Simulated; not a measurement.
## Molecular dynamics of C₂H₇B

input.yaml

```yaml
crystal:
  periodic: [false, false, false]
  atoms:
    - { symbol: B, position_ang: [0.056386, 0.025257, 0.031613] }
    - { symbol: C, position_ang: [-0.002182, -0.017397, 1.596193] }
    - { symbol: H, position_ang: [-0.87797, -0.560066, 2.006843] }
    - { symbol: H, position_ang: [0.92761, -0.349103, 2.101995] }
    - { symbol: H, position_ang: [-0.161145, 1.050381, 1.893071] }
    - { symbol: C, position_ang: [1.388486, -0.002115, -0.792324] }
    - { symbol: H, position_ang: [1.464903, -1.053926, -1.166347] }
    - { symbol: H, position_ang: [1.36512, 0.622098, -1.709006] }
    - { symbol: H, position_ang: [2.314724, 0.198576, -0.216361] }
    - { symbol: H, position_ang: [-1.001331, 0.086194, -0.584976] }
basis:
  gaussian: { orbitals: def2-SVP }
hamiltonian:
  xc: pbe
  dispersion: d4
md:
  timestep: 0.5
  n_steps: 100
  ensemble: nvt_nose_hoover
  temperature: 300.0
  initial_velocities: maxwell_boltzmann
  seed: 171092
```

Launched with:

```bash
$ dft run input.yaml --threads 1 --pin off --max-ram 2048MiB --backend cpu --events-out ev --progress --plain --runs-dir out
```

It starts from a relaxed structure.

Output, in part (step lines, the closing report, with atoms numbered from 0):

```
md step     0: t =     0.00 fs  T =   300.0 K  F+E_penalty+E_count = -2857.92110124 eV  E_kin = 0.310224 eV  conserved = -2857.61087725 eV  (26 SCF iters)
[... lines left out ...]
Total energy: -2857.75373792 eV, -105.0205128136 hartree
Atom 0 at     0.032019     0.064138     0.026662 Å, force     0.402700     0.409644    -0.703495 eV/Å
Atom 1 at     0.025741    -0.035953     1.584459 Å, force    -0.601738     0.377069     1.120563 eV/Å
Atom 2 at    -0.952523    -0.516876     1.871824 Å, force     0.574281    -0.114131     0.143592 eV/Å
Atom 3 at     0.907171    -0.532900     2.087344 Å, force    -0.521815     0.216811    -0.346725 eV/Å
Atom 4 at    -0.096182     0.985854     2.107643 Å, force     0.251563    -0.774180    -0.791072 eV/Å
Atom 5 at     1.368637    -0.002956    -0.805468 Å, force     0.574324    -0.123940     0.683916 eV/Å
Atom 6 at     1.705823    -1.061474    -0.739983 Å, force    -0.132571    -0.334150    -0.077031 eV/Å
Atom 7 at     1.467854     0.278714    -1.871745 Å, force    -0.358476     0.131644     0.089064 eV/Å
Atom 8 at     2.192754     0.463414    -0.207847 Å, force    -0.111716     0.189472    -0.230328 eV/Å
Atom 9 at    -1.027882     0.191579    -0.572484 Å, force    -0.076552     0.021761     0.111515 eV/Å
Dipole moment:     0.116024    -0.031366     0.106531 e Å
```

The steps, from the saved trajectory:

```json
{"time (fs)": "0", "T (K)": "300", "potential energy less start (eV)": "0.000", "conserved less start (meV/atom)": "0.00"}
{"time (fs)": "1.5", "T (K)": "247", "potential energy less start (eV)": "0.056", "conserved less start (meV/atom)": "0.09"}
{"time (fs)": "3", "T (K)": "174", "potential energy less start (eV)": "0.132", "conserved less start (meV/atom)": "0.15"}
{"time (fs)": "4.5", "T (K)": "156", "potential energy less start (eV)": "0.150", "conserved less start (meV/atom)": "0.10"}
{"time (fs)": "6", "T (K)": "140", "potential energy less start (eV)": "0.166", "conserved less start (meV/atom)": "0.05"}
{"time (fs)": "7.5", "T (K)": "75", "potential energy less start (eV)": "0.234", "conserved less start (meV/atom)": "0.12"}
{"time (fs)": "9", "T (K)": "51", "potential energy less start (eV)": "0.259", "conserved less start (meV/atom)": "0.18"}
{"time (fs)": "10.5", "T (K)": "119", "potential energy less start (eV)": "0.188", "conserved less start (meV/atom)": "0.05"}
{"time (fs)": "12", "T (K)": "149", "potential energy less start (eV)": "0.157", "conserved less start (meV/atom)": "0.06"}
{"time (fs)": "13.5", "T (K)": "131", "potential energy less start (eV)": "0.177", "conserved less start (meV/atom)": "0.14"}
{"time (fs)": "15", "T (K)": "152", "potential energy less start (eV)": "0.156", "conserved less start (meV/atom)": "0.12"}
{"time (fs)": "16.5", "T (K)": "194", "potential energy less start (eV)": "0.112", "conserved less start (meV/atom)": "0.06"}
{"time (fs)": "18", "T (K)": "188", "potential energy less start (eV)": "0.119", "conserved less start (meV/atom)": "0.06"}
{"time (fs)": "19.5", "T (K)": "143", "potential energy less start (eV)": "0.167", "conserved less start (meV/atom)": "0.15"}
{"time (fs)": "21", "T (K)": "158", "potential energy less start (eV)": "0.151", "conserved less start (meV/atom)": "0.12"}
{"time (fs)": "22.5", "T (K)": "202", "potential energy less start (eV)": "0.105", "conserved less start (meV/atom)": "0.04"}
{"time (fs)": "24", "T (K)": "184", "potential energy less start (eV)": "0.125", "conserved less start (meV/atom)": "0.10"}
{"time (fs)": "25.5", "T (K)": "160", "potential energy less start (eV)": "0.151", "conserved less start (meV/atom)": "0.13"}
{"time (fs)": "27", "T (K)": "171", "potential energy less start (eV)": "0.140", "conserved less start (meV/atom)": "0.10"}
{"time (fs)": "28.5", "T (K)": "175", "potential energy less start (eV)": "0.136", "conserved less start (meV/atom)": "0.06"}
{"time (fs)": "30", "T (K)": "137", "potential energy less start (eV)": "0.177", "conserved less start (meV/atom)": "0.10"}
{"time (fs)": "31.5", "T (K)": "105", "potential energy less start (eV)": "0.211", "conserved less start (meV/atom)": "0.16"}
{"time (fs)": "33", "T (K)": "137", "potential energy less start (eV)": "0.177", "conserved less start (meV/atom)": "0.07"}
{"time (fs)": "34.5", "T (K)": "149", "potential energy less start (eV)": "0.166", "conserved less start (meV/atom)": "0.07"}
{"time (fs)": "36", "T (K)": "131", "potential energy less start (eV)": "0.186", "conserved less start (meV/atom)": "0.13"}
{"time (fs)": "37.5", "T (K)": "143", "potential energy less start (eV)": "0.174", "conserved less start (meV/atom)": "0.11"}
{"time (fs)": "39", "T (K)": "171", "potential energy less start (eV)": "0.146", "conserved less start (meV/atom)": "0.08"}
{"time (fs)": "40.5", "T (K)": "176", "potential energy less start (eV)": "0.142", "conserved less start (meV/atom)": "0.07"}
{"time (fs)": "42", "T (K)": "155", "potential energy less start (eV)": "0.165", "conserved less start (meV/atom)": "0.13"}
{"time (fs)": "43.5", "T (K)": "164", "potential energy less start (eV)": "0.157", "conserved less start (meV/atom)": "0.11"}
{"time (fs)": "45", "T (K)": "183", "potential energy less start (eV)": "0.137", "conserved less start (meV/atom)": "0.06"}
{"time (fs)": "46.5", "T (K)": "162", "potential energy less start (eV)": "0.161", "conserved less start (meV/atom)": "0.11"}
{"time (fs)": "48", "T (K)": "148", "potential energy less start (eV)": "0.177", "conserved less start (meV/atom)": "0.12"}
{"time (fs)": "49.5", "T (K)": "156", "potential energy less start (eV)": "0.170", "conserved less start (meV/atom)": "0.10"}
```

All steps were run. The conserved energy stayed within 0.19 meV per atom of its start (net change 0.095 meV per atom), so the integration is sound. The mean temperature of the second half is 49 % below the set value. A run of 0.05 ps of so small a system gives no equilibrium averages.

The same pairs are bonded in the first frame and the last. Pairs count as bonded within 1.25 times the sum of covalent radii (0.12 Å more for H–H).

Last frame:

```xyz
10
Properties=species:S:1:pos:R:3
B 0.032 0.064 0.027
C 0.026 -0.036 1.585
H -0.953 -0.517 1.872
H 0.907 -0.533 2.087
H -0.096 0.986 2.108
C 1.369 -0.003 -0.805
H 1.706 -1.062 -0.740
H 1.468 0.279 -1.872
H 2.193 0.463 -0.208
H -1.028 0.192 -0.573
```

Run time: 3 min on 1 thread of Arm Neoverse V1, on a shared host, peak memory 0.13 GiB.
